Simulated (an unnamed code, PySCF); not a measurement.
Complex: CH4O (SMILES CO) (first 6 atoms) with CH5N (SMILES CN); geometry from B3LYP-D3(BJ)/def2-TZVP.
(charge 0, multiplicity 1):
```xyz
13

C      0.737     0.277     0.262
O      0.502    -0.914     0.981
H     -0.194     0.767    -0.055
H      1.303     0.021    -0.635
H      1.327     1.005     0.836
H      0.008    -0.687     1.796
C      0.549     0.053     4.288
N     -0.663    -0.225     3.509
H      1.056     0.918     3.860
H      1.228    -0.796     4.202
H      0.368     0.249     5.350
H     -1.304     0.558     3.542
H     -1.156    -1.029     3.881
```

Monomers are frozen at their geometry in the pair; levels with a basis set take the counterpoise correction.

Correlated levels freeze the cores. CBS: X⁻³ extrapolation of the correlation energy, Hartree–Fock from the larger set.

Codes used: the unnamed code with Gaussian orbitals; PySCF for the dispersion terms. Values without a source in brackets are computed.

```tsv
level	interaction energy (kcal/mol)
SVWN5/def2-TZVPPD	-11.74
r2SCAN/def2-TZVPPD	[?]
r2SCAN-D4/def2-TZVPPD	-8.30
B3LYP-D3(BJ)/def2-TZVPPD	-8.18
wB97M-V/def2-TZVPPD	-7.66
B2PLYP/def2-TZVPPD	-6.85
CCSD/aug-cc-pVDZ	[?]
CCSD(T)/aug-cc-pVDZ	-6.80
MP2/CBS(aug-cc-pVDZ, aug-cc-pVTZ) + ΔCCSD(T)/aug-cc-pVDZ	-7.60
```

### Question
Fill in the missing entries.

### Answer

- r2SCAN/def2-TZVPPD, interaction energy (kcal/mol): -7.85
- CCSD/aug-cc-pVDZ, interaction energy (kcal/mol): -6.32
